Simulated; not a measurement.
Starting geometry of a relaxation: CH4, start shape: square planar.

```xyz
5

C      0.0000     0.0000     0.0000
H      1.1323     0.0000     0.0000
H      0.0000     1.1323     0.0000
H     -1.1323     0.0000     0.0000
H      0.0000    -1.1323     0.0000
```
Charge 0, spin multiplicity 1.

Level of theory: frozen-core CCSD(T)/def2-TZVP, restricted.

After 4 energy evaluations the energy has fallen by 2.45 kcal/mol and the intended bonds are there, in a shape that is square planar. The end point (D4h): saddle of order 4, 4722i, 992i, 781i, 781i cm⁻¹. The lowest imaginary mode moves mainly H2, H3, H4, H5. The symmetry of the start probably held the run here.
Displaced along the imaginary mode, the structure relaxes by a further 140.4 kcal/mol and now the bonds are those of the previous point, in a shape that is tetrahedral (now against before: sorted bond angles differing by up to 71°). The end point (Td): minimum.

Final distances C1–H2 1.091 Å, C1–H3 1.091 Å, C1–H4 1.091 Å, C1–H5 1.091 Å; angles at C1 109, 109, 109, 109, 109, 109°.

At the first point: An imaginary wavenumber of thousands of cm⁻¹ is too large for a motion of nuclei on one smooth surface; it usually comes from a determinant near an instability or a crossing of states. Bonds are judged by distance (1.2 times the sum of covalent radii, 1.32 for bridging hydrogen, 1.5 where pieces are held stiffly; atoms across a flat four-ring of two O, N, S or halogen bridges, and doubly bridged s-block atoms, are not joined).
